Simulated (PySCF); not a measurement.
Gas-phase reaction: 4 AlH(CH₃)₂ + CH₃ + 2 HCOOH → 4 Al(CH₃)₂OH + C₃H₇ (i-propyl)

Method: PySCF energies plus ideal-gas RRHO corrections (1 bar). † marks an energy on the PBE0/def2-TZVP geometry and frequencies; other levels use their own. MP2 freezes the core. 6-31G* has spherical d functions here. Open shells (unrestricted): CH₃ (multiplicity 2), C₃H₇ (i-propyl) (multiplicity 2); the rest are closed-shell singlets. B3LYP is the form with VWN-RPA correlation. Methyl groups turn as free rotors in AlH(CH₃)₂, Al(CH₃)₂OH. AlH(CH₃)₂, Al(CH₃)₂OH: computed as isolated molecules; such fragments, hydroxides, amides, oligomers or adducts are transient or little studied in the gas. MP2 isn't extrapolated to the basis-set limit; its ΔH°(298 K) is -734.5 kJ in def2-SVP and -826.0 kJ in def2-TZVPP. The harmonic model lacks anharmonicity and excited electronic states, which grow with temperature; levels with a mode under 35 cm⁻¹ are left out. Internal rotation in HCOOH, C₃H₇ (i-propyl) is treated as a harmonic vibration of one conformer, which makes the entropy rough.

| level | ΔE electronic, kJ | ΔH°(298 K), kJ | ΔS°(298 K), J/K | ΔG°(1000 K), kJ |
|---|---|---|---|---|
| B3LYP/def2-TZVP† | -792 | -742 | -261 | -492 |
| BLYP/def2-TZVP† | -755 | -704 | -261 | -455 |
| HF/6-31G* | -688 | -637 | -271 | -377 |
| MP2/def2-TZVPP† | -877 | -826 | -261 | -576 |
| PBE/def2-SVP | -731 | -683 | -261 | -434 |
| PBE0/def2-QZVP† | -830 | -779 | -261 | -530 |
| PBE0/def2-SVP† | -765 | -714 | -261 | -465 |
| r2SCAN/def2-TZVP† | -831 | -780 | -261 | -531 |
| LDA/def2-TZVP† | -865 | -814 | -261 | -565 |
| ωB97X-V/def2-TZVP† | -818 | -767 | -261 | -518 |
ΔH° is lowest at MP2/def2-TZVPP† and highest at HF/6-31G*. No reference value is set beside these.
